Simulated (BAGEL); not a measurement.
# HF/STO-3G (density fitting with qzvpp-jkfit) run of C4H3F (SMILES FC=C1C=C1)

Aim: the vertical ionisation energy of C4H3F at HF/STO-3G (density fitting with qzvpp-jkfit), from 2 runs. 

The calculation is run with BAGEL 1.2.2.

1 further run of the same task is left out (set aside as unsound or not needed).

## Step 1: The system as given

The species is C4H3F (8 atoms), meant as a singlet with charge 0. As SMILES, `FC=C1C=C1`. The shape is that of a GFN2-xTB optimisation.

Bond lengths: F1–C2 1.366 Å, C2–C3 1.306 Å, C3–C4 1.450 Å, C3–C5 1.455 Å, C4–C5 1.319 Å, C2–H6 1.077 Å, C4–H7 1.062 Å, C5–H8 1.062 Å. Some angles: F1–C2–C3 121.2°, C2–C3–C4 152.8°, C2–C3–C5 153.1°, C4–C3–C5 54.0°, C3–C4–C5 63.2°, C3–C5–C4 62.8°, F1–C2–H6 112.1°, C3–C2–H6 126.8°, C3–C4–H7 146.4°, C5–C4–H7 150.4°.

## Step 2: A single-point energy at HF/STO-3G (density fitting with qzvpp-jkfit)

The input, input.json:

```json
{ "bagel" : [

{
  "title" : "molecule",
  "basis" : "sto-3g",
  "df_basis" : "qzvpp-jkfit",
  "angstrom" : "true",
  "geometry" : [
    { "atom" : "F", "xyz" : [   -1.149720,    1.069900,    1.833800 ] },
    { "atom" : "C", "xyz" : [   -0.142360,    1.087190,    0.911680 ] },
    { "atom" : "C", "xyz" : [    0.014090,    0.106820,    0.063210 ] },
    { "atom" : "C", "xyz" : [    0.691620,   -0.551450,   -1.037450 ] },
    { "atom" : "C", "xyz" : [   -0.348830,   -1.175830,   -0.519340 ] },
    { "atom" : "H", "xyz" : [    0.461380,    1.975730,    0.988570 ] },
    { "atom" : "H", "xyz" : [    1.485380,   -0.506950,   -1.741700 ] },
    { "atom" : "H", "xyz" : [   -1.011570,   -2.005410,   -0.498770 ] }
  ]
},
{ "title" : "hf" },
{ "title" : "print", "file" : "orbitals.molden", "orbitals" : "true" }

]}
```

Command:

```sh
BAGEL_NUM_THREADS=1 BAGEL input.json > input.out
```

Log:

```text
* using 1 threads per process

  ===============================================================
  ===============================================================

  *** Geometry ***

  { "atom" : "F", "xyz" : [     -2.172656,      2.021818,      3.465380 ] },
  { "atom" : "C", "xyz" : [     -0.269021,      2.054491,      1.722826 ] },
  { "atom" : "C", "xyz" : [      0.026626,      0.201861,      0.119450 ] },
  { "atom" : "C", "xyz" : [      1.306972,     -1.042089,     -1.960496 ] },
  { "atom" : "C", "xyz" : [     -0.659193,     -2.221997,     -0.981410 ] },
  { "atom" : "H", "xyz" : [      0.871882,      3.733589,      1.868127 ] },
  { "atom" : "H", "xyz" : [      2.806961,     -0.957997,     -3.291336 ] },
  { "atom" : "H", "xyz" : [     -1.911590,     -3.789676,     -0.942539 ] },

  Number of auxiliary basis functions:      431

  Since a DF basis is specified, we compute 2- and 3-index integrals:
    o Being stored without compression. Storage requirement is 0.003 GB

  Number of basis functions:       28
  Number of electrons      :       36

    * METHOD: MOLECULE                             0.12

  *** RHF ***

  === Nuclear Repulsion ===
   143.2477396210

      * DIIS with orbital gradients will be used.

  === RHF iteration (sto-3g) ===
      0       -249.14387908          0.01394299           0.01
      1       -249.20845550          0.00296983           0.01
      2       -249.21195985          0.00096301           0.01
      3       -249.21229363          0.00036684           0.01
      4       -249.21232584          0.00008515           0.01
      5       -249.21232899          0.00001160           0.01
      6       -249.21232904          0.00000422           0.01
      7       -249.21232905          0.00000199           0.01
      8       -249.21232905          0.00000056           0.01
      9       -249.21232905          0.00000018           0.01
     10       -249.21232905          0.00000005           0.01
     11       -249.21232905          0.00000002           0.01
     12       -249.21232905          0.00000001           0.01
    * SCF iteration converged.

    * Permanent dipole moment:
           (   -0.397919,     0.556162,     0.767836) a.u.

    * METHOD: HF                                   0.23

    * METHOD: PRINT                                0.00

  ===============================================================
```

Run time: 0.52 s. Hardware: 1 thread of Arm Neoverse V2, shared host.

## Step 3: The doublet cation

The input, hf.json:

```json
{ "bagel" : [

{
  "title" : "molecule",
  "basis" : "sto-3g",
  "df_basis" : "qzvpp-jkfit",
  "angstrom" : true,
  "geometry" : [
    { "atom" : "F", "xyz" : [      -1.149720,       1.069900,       1.833800 ] },
    { "atom" : "C", "xyz" : [      -0.142360,       1.087190,       0.911680 ] },
    { "atom" : "C", "xyz" : [       0.014090,       0.106820,       0.063210 ] },
    { "atom" : "C", "xyz" : [       0.691620,      -0.551450,      -1.037450 ] },
    { "atom" : "C", "xyz" : [      -0.348830,      -1.175830,      -0.519340 ] },
    { "atom" : "H", "xyz" : [       0.461380,       1.975730,       0.988570 ] },
    { "atom" : "H", "xyz" : [       1.485380,      -0.506950,      -1.741700 ] },
    { "atom" : "H", "xyz" : [      -1.011570,      -2.005410,      -0.498770 ] }
  ]
},

{
  "title" : "uhf",
  "charge" : 1,
  "nopen" : 1
},

{
  "title" : "print",
  "file" : "orbitals.molden",
  "orbitals" : true
}

]}
```

Command:

```sh
BAGEL_NUM_THREADS=1 BAGEL hf.json > hf.out
```

Log:

```text
* using 1 threads per process

  ===============================================================
  ===============================================================

  *** Geometry ***

  { "atom" : "F", "xyz" : [     -2.172656,      2.021818,      3.465380 ] },
  { "atom" : "C", "xyz" : [     -0.269021,      2.054491,      1.722826 ] },
  { "atom" : "C", "xyz" : [      0.026626,      0.201861,      0.119450 ] },
  { "atom" : "C", "xyz" : [      1.306972,     -1.042089,     -1.960496 ] },
  { "atom" : "C", "xyz" : [     -0.659193,     -2.221997,     -0.981410 ] },
  { "atom" : "H", "xyz" : [      0.871882,      3.733589,      1.868127 ] },
  { "atom" : "H", "xyz" : [      2.806961,     -0.957997,     -3.291336 ] },
  { "atom" : "H", "xyz" : [     -1.911590,     -3.789676,     -0.942539 ] },

  Number of auxiliary basis functions:      431

  Since a DF basis is specified, we compute 2- and 3-index integrals:
    o Being stored without compression. Storage requirement is 0.003 GB

  Number of basis functions:       28
  Number of electrons      :       36

    * METHOD: MOLECULE                             0.12

  *** Open-shell HF ***

  === Nuclear Repulsion ===
   143.2477396210

      * DIIS with orbital gradients will be used.

  === UHF iteration (sto-3g) ===
      0       -248.90319036          0.03793360           0.03
      1       -249.00507649          0.01344110           0.03
      2       -249.01627342          0.00579294           0.03
      3       -249.01841298          0.00145341           0.03
      4       -249.01901073          0.00082950           0.03
      5       -249.01928657          0.00044545           0.03
      6       -249.01943309          0.00015789           0.03
      7       -249.01945222          0.00009319           0.03
      8       -249.01945866          0.00004985           0.03
      9       -249.01946101          0.00001655           0.03
     10       -249.01946122          0.00000856           0.03
     11       -249.01946130          0.00000618           0.03
     12       -249.01946135          0.00000453           0.03
     13       -249.01946137          0.00000219           0.03
     14       -249.01946138          0.00000081           0.03
     15       -249.01946138          0.00000046           0.03
     16       -249.01946138          0.00000026           0.03
     17       -249.01946138          0.00000017           0.03
     18       -249.01946138          0.00000013           0.03
     19       -249.01946138          0.00000008           0.03
     20       -249.01946138          0.00000005           0.03
     21       -249.01946138          0.00000002           0.03
     22       -249.01946138          0.00000001           0.03
     23       -249.01946138          0.00000001           0.03
    * SCF iteration converged.

    * S^2 (UHF) is 0.7666

    * Permanent dipole moment:
           (   -0.721840,     0.626876,     1.119059) a.u.

    * METHOD: UHF                                  0.72

    * METHOD: PRINT                                0.00

  ===============================================================
```

It took 1 s on 1 thread of Arm Neoverse V2, shared host.

## Step 4: What came out

At HF/STO-3G (density fitting with qzvpp-jkfit):

| quantity | value |
| --- | --- |
| singlet C4H3F: total energy | -249.21233 Eh |
| singlet C4H3F: dipole moment | 2.61 D |
| singlet C4H3F: HOMO energy | -6.06 eV |
| singlet C4H3F: LUMO energy | 7.60 eV |
| singlet C4H3F: HOMO–LUMO gap | 13.66 eV |
| doublet cation: total energy | -249.01946 Eh |
| doublet cation: ⟨S²⟩ | 0.767 |
| vertical ionisation energy (to the doublet cation) | 5.248 eV |

**Reading.** Removing an electron at fixed nuclei costs 5.25 eV (121 kcal/mol). −ε(HOMO) before ionisation, 6.06 eV, is 0.81 eV above this ionisation energy. In a minimal basis such a difference can be off by several eV, whatever the method.
